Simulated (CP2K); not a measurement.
# C3H4 (propyne) at GFN2-xTB

What is the vertical ionisation energy of C3H4 (propyne) at GFN2-xTB? 

The calculation is run with CP2K 2026.2.

8 further runs of the same task are left out: 4 that didn't finish, 4 set aside as unsound or not needed.

**1. The structure to begin with**

The species is C3H4 (7 atoms), meant as a singlet with charge 0. SMILES: `C#CC`. The coordinates come from a PBE0-D4/def2-TZVP relaxation.

Bond lengths: C1–C2 1.200 Å, C2–C3 1.449 Å, C1–H4 1.064 Å, C3–H5 1.093 Å, C3–H6 1.093 Å, C3–H7 1.093 Å. Angles: C1–C2–C3 180.0°, C2–C1–H4 180.0°, C2–C3–H5 110.9°, C2–C3–H6 110.9°, C2–C3–H7 110.9°, H5–C3–H6 108.0°, H5–C3–H7 108.0°, H6–C3–H7 108.0°.

**2. The energy at GFN2-xTB**

File calc.inp:

```
&GLOBAL
  PROJECT calc
  RUN_TYPE ENERGY
  PRINT_LEVEL MEDIUM
&END

&FORCE_EVAL
  METHOD QUICKSTEP
  &DFT
    # Quickstep
    &QS
      METHOD XTB
      EPS_DEFAULT 1.0E-10
      &XTB
        GFN_TYPE TBLITE
        &TBLITE
          METHOD GFN2
        &END
        CHECK_ATOMIC_CHARGES F
      &END
    &END
    # no periodic images
    &POISSON
      PERIODIC NONE
      POISSON_SOLVER ANALYTIC
    &END
    &SCF
      SCF_GUESS ATOMIC
      EPS_SCF 1.0E-07
      MAX_SCF 150
      ADDED_MOS 4
      &DIAGONALIZATION
        ALGORITHM STANDARD
      &END
      &MIXING
        METHOD DIRECT_P_MIXING
        ALPHA 0.4
      &END
      &SMEAR ON
        METHOD FERMI_DIRAC
        ELECTRONIC_TEMPERATURE [K] 300
      &END
    &END
    &PRINT
      &MOMENTS
        PERIODIC F
        REFERENCE COM
        MAX_MOMENT 1
      &END
      &MO ON
        ENERGIES T
        OCCUPATION_NUMBERS T
        NDIGITS 6
        &EACH
          QS_SCF 0
        &END
        ADD_LAST NUMERIC
      &END
      &HIRSHFELD OFF
      &END
    &END
  &END
  # structure
  &SUBSYS
    # box in angstrom
    &CELL
      ABC 19.7 18.2 18.6
      PERIODIC NONE
    &END
    &COORD
      SCALED T
      C    0.44987589   0.46297940   0.45554462
      C    0.49814289   0.48894533   0.48559032
      C    0.55644036   0.52030687   0.52189624
      H    0.40708046   0.43996291   0.42889086
      H    0.58228299   0.56003709   0.48740538
      H    0.54108706   0.54855027   0.57110914
      H    0.59291954   0.47760082   0.53642527
    &END
  &END
&END
```

The run is started by

```sh
$ OMP_NUM_THREADS=1 cp2k.psmp -i calc.inp > calc.out 2>&1
```

Standard output:

```text
CP2K| version string:                                       CP2K version 2026.2
 CP2K| Input file name                                                  calc.inp

 GLOBAL| Basis set file name                                           BASIS_SET
 GLOBAL| Potential file name                                           POTENTIAL
 GLOBAL| Coordinate file name                                      __STD_INPUT__
 GLOBAL| Method name                                                        CP2K
 GLOBAL| Project name                                                       calc
 GLOBAL| Run type                                                         ENERGY
 GLOBAL| FFT library                                                       FFTW3
 GLOBAL| Diagonalization library                                       ScaLAPACK
 GLOBAL| Global print level                                               MEDIUM
 GLOBAL| Total number of message passing processes                             1
 GLOBAL| Number of threads for this process                                    1
 GLOBAL| CPU model name                                                  UNKNOWN

 CELL| Volume [angstrom^3]:                                          6668.844000
 CELL| Vector a [angstrom]:      19.700     0.000     0.000   |a| =    19.700000
 CELL| Vector b [angstrom]:       0.000    18.200     0.000   |b| =    18.200000
 CELL| Vector c [angstrom]:       0.000     0.000    18.600   |c| =    18.600000
 CELL| Angle (b,c), alpha [degree]:                                    90.000000
 CELL| Angle (a,c), beta  [degree]:                                    90.000000
 CELL| Angle (a,b), gamma [degree]:                                    90.000000
 CELL| Numerically orthorhombic:                                             YES
 CELL| Periodicity                                                          NONE

 GENERATE|  Preliminary Number of Bonds generated:                             0
 GENERATE|  Achieved consistency in connectivity generation.

                  #####   #####        #     #   #     #       #
                 #     # #     #      #    ##### #     #   # #####  ####
                 #     # #           #       #   ###   #       #   #    #
                 #     #  #####     #        #   #  #  #   #   #   ######
                 #   # #       #   #         #   #   # #   #   #   #
                 #    #  #     #  #          #   #  #  # # #   #    #   #
                  #### #  #####  #           #   ###   ##  #   #     ###

                                   GFN2-xTB
                                 Version 0.0
                            Johann V. Pototschnig

 xTB| Parameter file                                             xTB1_parameters
 xTB| Basis expansion STO-NG                                                   6
 xTB| Basis expansion STO-NG for Hydrogen                                      4
 xTB| Repulsive pair potential accuracy                               0.1000E-09
 xTB| Repulsive enhancement factor                                      0.000000
 xTB| Halogen interaction potential                                            T
 xTB| Halogen interaction potential cutoff radius                         20.000
 xTB| Nonbonded interactions                                                   F
 xTB| vdW potential type:                                              DFTD3(BJ)
 xTB| D3 Dispersion: Parameter                                         dftd3.dat
 xTB| Huckel constants ks kp kd                        1.850     2.250     2.000
 xTB| Huckel constants ksp k2sh                                  2.080     2.850
 xTB| Mataga-Nishimoto exponent                                            2.000
 xTB| Repulsion potential exponent                                         1.500
 xTB| Coordination number scaling kcn(s) kcn(p) kc     0.006    -0.003    -0.005
 xTB| Electronegativity scaling                                           -0.007
 xTB| Halogen potential scaling kxr kx2                          1.300     0.440
 xTB| SCC mixer:                                                       AUTO
 xTB| tblite accuracy:                                                 1.000E+00
 xTB| tblite SCC mixer damping:                                            0.400
 xTB| tblite SCC mixer iterations:                                           250
 xTB| tblite SCC mixer memory:                                               250
 xTB| tblite SCC mixer solver:                                         GVD
 xTB| tblite SCC mixer omega0:                                         1.000E-02
 xTB| tblite SCC mixer min weight:                                     1.000E+00
 xTB| tblite SCC mixer max weight:                                     1.000E+05
 xTB| tblite SCC mixer weight factor:                                  1.000E-02

 ATOMIC KIND INFORMATION

  1. Atomic kind: C                                     Number of atoms:       3

     Orbital Basis Set                                                 C _STO-4G

       Number of orbital shell sets:                                           2
       Number of orbital shells:                                               2
       Number of primitive Cartesian functions:                                8
       Number of Cartesian basis functions:                                    4
       Number of spherical basis functions:                                    4
       Norm type:                                                              3

     AE Potential information for                                         Carbon
       Gaussian exponent of the core charge distribution:               3.373250
       Electronic configuration (s p d ...):                       2   2   0   0

  2. Atomic kind: H                                     Number of atoms:       4

     Orbital Basis Set                                                 H _STO-3G

       Number of orbital shell sets:                                           1
       Number of orbital shells:                                               1
       Number of primitive Cartesian functions:                                3
       Number of Cartesian basis functions:                                    1
       Number of spherical basis functions:                                    1
       Norm type:                                                              3

     AE Potential information for                                       Hydrogen
       Gaussian exponent of the core charge distribution:              12.500000
       Electronic configuration (s p d ...):                       1   0   0   0

 MOLECULE KIND INFORMATION

 All atoms are their own molecule, skipping detailed information

 TOTAL NUMBERS AND MAXIMUM NUMBERS

  Total number of            - Atomic kinds:                                   2
                             - Atoms:                                          7
                             - Shell sets:                                    10
                             - Shells:                                        10
                             - Primitive Cartesian functions:                 36
                             - Cartesian basis functions:                     16
                             - Spherical basis functions:                     16

  Maximum angular momentum of the orbital basis functions:                     1

 MODULE QUICKSTEP: ATOMIC COORDINATES IN ANGSTROM

   Atom Kind Element         X             Y             Z       Z(eff)     Mass
      1    1 C     6      8.862555      8.426225      8.473130   4.0000  12.0107
      2    1 C     6      9.813415      8.898805      9.031980   4.0000  12.0107
      3    1 C     6     10.961875      9.469585      9.707270   4.0000  12.0107
      4    2 H     1      8.019485      8.007325      7.977370   1.0000   1.0079
      5    2 H     1     11.470975     10.192675      9.065740   1.0000   1.0079
      6    2 H     1     10.659415      9.983615     10.622630   1.0000   1.0079
      7    2 H     1     11.680515      8.692335      9.977510   1.0000   1.0079

 SCF PARAMETERS         Density guess:                                    ATOMIC
                        --------------------------------------------------------
                        max_scf:                                             150
                        max_scf_history:                                       0
                        max_diis:                                              4
                        --------------------------------------------------------
                        eps_scf:                                        1.00E-07
                        eps_scf_history:                                0.00E+00
                        eps_diis:                                       1.00E-01
                        eps_eigval:                                     1.00E-05
                        --------------------------------------------------------
                        level_shift [a.u.]:                             0.000000
                        added MOs                                         8    0
                        --------------------------------------------------------
                        Mixing method:                           DIRECT_P_MIXING
                        --------------------------------------------------------
                        Smear method:                                FERMI_DIRAC
                        Electronic temperature [K]:                        300.0
                        Electronic temperature [a.u.]:                  9.50E-04
                        Accuracy threshold:                             1.00E-10
                        --------------------------------------------------------
                        No outer SCF

 PW_GRID| Information for grid number                                          1
 PW_GRID| Cutoff [a.u.]                                                      1.0
 PW_GRID| spherical cutoff:                                                   NO
 PW_GRID|   Bounds   1             -9       8                Points:          18
 PW_GRID|   Bounds   2             -7       7                Points:          15
 PW_GRID|   Bounds   3             -7       7                Points:          15
 PW_GRID| Volume element (a.u.^3)   11.11         Volume (a.u.^3)     45003.5906
 PW_GRID| Grid span                                                    FULLSPACE

 POISSON| Solver                                                        ANALYTIC
 POISSON| Periodicity                                                       NONE

 Extrapolation method: initial_guess

 Number of electrons:                                                         16
 Number of occupied orbitals:                                                  8
 Number of molecular orbitals:                                                16

 Number of orbital functions:                                                 16
 Number of independent orbital functions:                                     16

 SCF WAVEFUNCTION OPTIMIZATION

  Step     Update method      Time    Convergence         Total energy    Change
  ------------------------------------------------------------------------------
     1 TBLite/Diag 0.40E+00    0.0     0.22100569        -8.3217949948 -8.32E+00
     2 TBLite/Diag 0.40E+00    0.0     0.36889037        -8.2953363176  2.65E-02
     3 TBLite/Diag 0.40E+00    0.0     0.21637916        -8.3821257246 -8.68E-02
     4 TBLite/Diag 0.40E+00    0.0     0.01414874        -8.3825765779 -4.51E-04
     5 TBLite/Diag 0.40E+00    0.0     0.00043644        -8.3825774845 -9.07E-07
     6 TBLite/Diag 0.40E+00    0.0     0.00030123        -8.3825776767 -1.92E-07
     7 TBLite/Diag 0.40E+00    0.0     0.00002940        -8.3825776805 -3.82E-09
     8 TBLite/Diag 0.40E+00    0.0     0.00001874        -8.3825776810 -5.06E-10
     9 TBLite/Diag 0.40E+00    0.0     0.00000263        -8.3825776811 -2.12E-11
    10 TBLite/Diag 0.40E+00    0.0     0.00000065        -8.3825776811 -1.42E-12
    11 TBLite/Diag 0.40E+00    0.0     0.00000011        -8.3825776811 -6.04E-14
    12 TBLite/Diag 0.40E+00    0.0     0.00000004        -8.3825776811 -5.33E-15

  *** SCF run converged in    12 steps ***

  Core Hamiltonian energy:                                     -8.59962164162366
  Repulsive potential energy:                                   0.20451489016884
  Electrostatic energy:                                         0.01472365102620
  Self-consistent dispersion energy:                           -0.00219461139827
  Non-self consistent dispersion energy:                        0.00000003075843
  Correction for halogen bonding:                               0.00000000000000
  Electronic entropic energy:                                  -0.00000000000000
  Fermi energy:                                                -0.17554415527612

  Total energy:                                                -8.38257768106845
  Total energy (extrapolated to T->0):                         -8.38257768106845

 MULLIKEN POPULATION ANALYSIS

  # Atom   Element   Kind        Atomic population                    Net charge
       1     C          1                 4.116728                     -0.116728
       2     C          1                 4.022817                     -0.022817
       3     C          1                 4.085244                     -0.085244
       4     H          2                 0.931617                      0.068383
       5     H          2                 0.947864                      0.052136
       6     H          2                 0.947865                      0.052135
       7     H          2                 0.947864                      0.052136
 # Total charge                          16.000000                     -0.000000

 TB_DIPOLE| Dipole type                                             non-periodic
 TB_DIPOLE| Ref. Point [Bohr]      18.77911478      16.93282551      17.20597644
 TB_DIPOLE| Moment [a.u.]           0.22352848       0.11110694       0.13140597
 TB_DIPOLE| Moment [Debye]          0.56815268       0.28240566       0.33400064
 TB_DIPOLE| Derivative [a.u.]       0.00000000       0.00000000       0.00000000

 MO| EIGENVALUES AND OCCUPATION NUMBERS
 MO|
 MO|  Index      Eigenvalue [a.u.]        Eigenvalue [eV]             Occupation
 MO|      1              -0.609983             -16.598475               2.000000
 MO|      2              -0.589021             -16.028076               2.000000
 MO|      3              -0.517015             -14.068702               2.000000
 MO|      4              -0.487486             -13.265181               2.000000
 MO|      5              -0.487486             -13.265173               2.000000
 MO|      6              -0.467452             -12.720028               2.000000
 MO|      7              -0.399685             -10.875974               2.000000
 MO|      8              -0.399684             -10.875967               2.000000
 MO|      9              -0.141960              -3.862917               0.000000
 MO|     10              -0.141960              -3.862917               0.000000
 MO|     11               0.060793               1.654250               0.000000
 MO|     12               0.175827               4.784499               0.000000
 MO|     13               0.226155               6.153990               0.000000
 MO|     14               0.226160               6.154123               0.000000
 MO|     15               0.321701               8.753918               0.000000
 MO|     16               1.414825              38.499358               0.000000
 MO| Sum:                                                              16.000000
 MO| E(Fermi):           -0.175544 a.u.         -4.776799 eV
 MO| Band gap:            0.257725 a.u.          7.013050 eV

 ENERGY| Total FORCE_EVAL ( QS ) energy [hartree]             -8.382577681068453

 MEMORY| Estimated peak process memory [MiB]                                 139

 -------------------------------------------------------------------------------
 ----                             MULTIGRID INFO                            ----
 -------------------------------------------------------------------------------
 total grid count     :           132              cutoff [a.u.]            1.00

 -------------------------------------------------------------------------------
 -                                                                             -
 -                                T I M I N G                                  -
 -                                                                             -
 -------------------------------------------------------------------------------
 SUBROUTINE                       CALLS  ASD         SELF TIME        TOTAL TIME
                                MAXIMUM       AVERAGE  MAXIMUM  AVERAGE  MAXIMUM
 CP2K                                 1  1.0    0.003    0.003    0.031    0.031
 qs_energies                          1  2.0    0.000    0.000    0.023    0.023
 scf_env_do_scf                       1  3.0    0.000    0.000    0.020    0.020
 scf_env_do_scf_inner_loop           12  4.0    0.002    0.002    0.020    0.020
 qs_scf_new_mos                      12  5.0    0.000    0.000    0.013    0.013
 calculate_dm_sparse                 13  6.0    0.000    0.000    0.008    0.008
 cp_dbcsr_plus_fm_fm_t               13  7.0    0.000    0.000    0.008    0.008
 dbcsr_multiply_generic              13  8.0    0.000    0.000    0.006    0.006
 qs_init_subsys                       1  2.0    0.001    0.001    0.004    0.004
 make_m2s                            26  9.0    0.000    0.000    0.003    0.003
 copy_dbcsr_to_fm                    25  6.4    0.000    0.000    0.003    0.003
 qs_ks_update_qs_env                 12  5.0    0.000    0.000    0.003    0.003
 rebuild_ks_matrix                   12  6.0    0.000    0.000    0.003    0.003
 build_tblite_ks_matrix              12  7.0    0.002    0.002    0.003    0.003
 qs_diis_b_step                      11  6.0    0.000    0.000    0.002    0.002
 -------------------------------------------------------------------------------

 -------------------------------------------------------------------------------
```

Wall time 0.28 s (1 thread of Arm Neoverse V1, shared host).

(Continued in part 2 of 2.)
